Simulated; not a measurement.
Input file for the program: U-B3LYP/cc-pV(T+d)Z on CS, a point of a bond scan (R = 2.068 Å). Files ending in .json are basis or fitting sets from the Basis Set Exchange.

Input:
```yaml
crystal:
  periodic: [false, false, false]
  atoms:
    - {symbol: C, position_ang: [-0.00000000, -0.00000000, -1.11416208]}
    - {symbol: S, position_ang: [0.00000000, 0.00000000, 0.95400128]}
basis:
  gaussian:
    orbitals: cc-pV_T+d_Z.json
hamiltonian:
  xc: {name: B3LYP}
magnetization: {spin_polarized: true, initial_magnetization: 0}
```

The head of its log:

```
WARN dft: RAYON_NUM_THREADS=1 ignored (pool sized by the plan → 1); use --threads N
Functional definition: B3LYP
integrals: 0.01 GiB planned
465 factors; their error is unknown
mean field: 0.17 GiB planned
mean field evaluation 1: about -11867.4945 eV, gradient 8.8e0 eV
mean field evaluation 2: about -11847.9445 eV, gradient 6.3e1 eV
```

Q: Give the final energy of this run.

A: -436.1405 hartree. Its determinant has ⟨S²⟩ = 0.27, a mixture of spin states.
